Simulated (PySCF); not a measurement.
## Dipole moment and polarisability across levels of theory

Compound: 1-fluoropropane, C3H7F.
SMILES with atom numbers: `[CH3:1][CH2:2][CH2:3][F:4]` (hydrogens: H5, H6, H7 on C1; H8, H9 on C2; H10, H11 on C3)

PySCF, dipoles from the SCF density, polarisabilities from static response with core orbitals frozen. Isolated species at its PBE0-D3(BJ)/def2-SVP geometry (one conformer only).

Q: How do dipole and polarisability depend on functional and basis here?

A: 

```tsv
level	μ (D)	α (au)	anisotropy (au)
LDA/def2-SVPD	1.801	42.76	5.80
PBE/def2-SVPD	1.745	42.15	5.62
B3LYP/def2-SVPD	1.845	40.88	5.12
PBE0/def2-SVPD	1.832	40.46	5.17
BHandHLYP/def2-SVPD	1.936	39.35	4.71
CAM-B3LYP/def2-SVPD	1.894	40.36	4.83
wB97X-D/def2-SVPD	1.853	40.25	4.88
LC-wPBE/def2-SVPD	1.888	39.43	4.62
HF/def2-SVPD	2.012	37.86	4.17
PBE0/6-31G*	1.600	33.60	3.81
PBE0/6-31+G*	1.903	37.04	4.03
PBE0/def2-SVP	1.692	34.47	4.45
PBE0/aug-cc-pVDZ	1.782	41.29	5.41
PBE0/def2-TZVP	1.741	39.02	5.01
PBE0/def2-TZVPD	1.775	41.29	5.44
```

The anisotropy is √(½[(α1 − α2)² + (α2 − α3)² + (α3 − α1)²]). The dipole runs from 1.60 D (PBE0/6-31G*) to 2.01 D (HF/def2-SVPD). No reference polarisability is at hand; against PBE0 in the largest diffuse basis at hand (def2-TZVPD) the other PBE0 rows deviate by 6-31G* -19%, 6-31+G* -10%, def2-SVP -17%, def2-SVPD -2%, aug-cc-pVDZ 0%, def2-TZVP -6%. In one basis (def2-SVPD) the functionals order the polarisability from HF (lowest) to LDA (highest), a spread of 13%. With PBE0 the polarisability is 35.70 au without diffuse functions (mean of 6-31G*, def2-SVP and def2-TZVP) and 40.02 au with them (mean of 6-31+G*, def2-SVPD, aug-cc-pVDZ and def2-TZVPD).

Timing: 15 timed runs behind this (inputs of 11 atoms) took 5 s to 1.7 min of wall time each (median 34 s), on one thread of AMD EPYC 9R45 or Intel Xeon Platinum 8488C. Of these: TDDFT PBE0/6-31G*, 5 s; TDDFT HF/def2-SVPD, 7.1 s; TDDFT PBE0/def2-TZVPD, 18 s; TDDFT PBE/def2-SVPD, 35 s; TDDFT BHandHLYP/def2-SVPD, 47 s; TDDFT LC-wPBE/def2-SVPD, 1.7 min. This isn't a like-for-like benchmark. The hosts were shared with other jobs, which can slow a run.
